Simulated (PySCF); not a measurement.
Isomers of C4H5O2 (doublet state). Computed, not measured: PySCF 2.14.0, PBE0-D3(BJ)/def2-SVP geometry optimisation, gas phase. Energies are electronic, without zero-point or thermal terms, for one conformer each. No frequencies were run at this level. Point groups hold within 0.08 Å. The open-shell SCF solutions weren't tested for stability.

Question: Order them by energy at this level, lowest first, and give relative energies in kcal/mol.
A. `O=C1[CH]COC1` [radical]
B. `O=C1[CH]OCC1` [radical]

Answer: B (0.0), A (12.4).

Both arise from one parent by loss of a hydrogen atom (O=C1[CH]OCC1: H removed from sp3 C; O=C1[CH]COC1: H removed from sp3 C), so the differences are those of the electronic X–H dissociation energies at this level.

```tsv
SMILES	E (Eh)	E rel (kcal/mol)	dipole (D)	point group	A, B, C (MHz)	⟨S²⟩
O=C1[CH]OCC1	-305.26833	0.0	3.25	Cs	7789, 3538, 2510	0.761
O=C1[CH]COC1	-305.24854	12.4	2.42	near Cs	7863, 3519, 2508	0.766
```

Question: How do the relative energies change in single points at B3LYP/IGLO-III on C O, pcH-1 on H (no added dispersion term) on the same geometries?

Answer: 
```
      SMILES  PBE0-D3(BJ)/def2-SVP (kcal/mol)  B3LYP/IGLO-III on C O, pcH-1 on H (kcal/mol)  shift
O=C1[CH]OCC1                              0.0                                           0.0    0.0
O=C1[CH]COC1                             12.4                                          12.1   -0.3
```

Each column counts from its own lowest isomer. The order is unchanged; the largest shift is 0.3 kcal/mol.

Run times: 4 timed runs behind this (inputs of 11 atoms) took 22 to 38 s of wall time each, on one thread (processor not recorded).
